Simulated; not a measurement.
Reactions of C₄H₅N, SMILES `CC1=NC=C1`.

Computed with an electronic-structure code on PBE0-D4/def2-TZVP structures; ΔE is electronic, products minus reactants. CCSD(T)/CBS adds triple-zeta CCSD(T) − MP2 to the extrapolated MP2 energy (def2 sets, frozen cores). This one scheme is used for every species, atoms too. Double bonds are as drawn, so ΔE can hold a change between cis and trans. DFT in def2-TZVPP. B3LYP here is the variant with VWN-RPA as its local correlation; programs differ in this. Open shells (•) are unrestricted, without spin–orbit coupling. Spin–orbit coupling would lower the free atoms: a little for C. Each species was taken in one conformer, which may not be the lowest.

```
                      reaction  PBE-D4 (kcal/mol)  B3LYP-D4 (kcal/mol)  ωB97X-V (kcal/mol)
     `CC1=NC=C1` → `C/C=C\C#N`              -59.0                -65.2               -60.1
     `CC1=NC=C1` → `C=CN1C=C1`               22.0                 21.3                23.9
     `CC1=NC=C1` → `C#C/N=C\C`              -22.4                -26.6               -19.3
     `CC1=NC=C1` → `C=C1CC1=N`              -17.4                -17.3               -13.1
`CC1=NC=C1` → 4 C• + 5 H• + N•             1040.2               1000.2              1000.5
       `CC1=NC=C1` → `C=NC#CC`              -21.5                -25.5               -17.6
      `CC1=NC=C1` → `C=C=CN=C`              -22.5                -26.8               -18.2
     `CC1=NC=C1` → `C/C=C/C#N`              -58.5                -64.7               -59.6
      `CC1=NC=C1` → `N#CC1CC1`              -51.0                -54.0               -54.8
```

Give the CCSD(T)/CBS values in the same order. (Estimate.)

Computed: -60.9, 24.4, -20.0, -10.2, 997.0, -18.0, -18.5, -60.4, -51.8 kcal/mol.

Largest T1 diagnostic: 0.019, for `CC1=NC=C1`.

Wall times of runs on species here (10 atoms): PBE-D4/def2-TZVPP single point (9 runs), 1.4 to 8.5 s each; PBE0-D4/def2-TZVPP single point (9 runs), 1.5 to 7.5 s each; B3LYP-D4/def2-TZVPP single point (9 runs), 2.3 to 14 s each; PBE0-D4/def2-TZVP relaxation (9 runs), 11 to 80 s each; CCSD(T)/def2-TZVPP single point (9 runs), 55 s to 3.6 min each; PBE0-D4/def2-TZVP vibrational analysis (9 runs), 69 s to 6.1 min each. They ran on 2 to 4 threads of various AMD EPYC, Arm Neoverse and Intel Xeon processors. The hosts were shared with other jobs. The program was a development build.
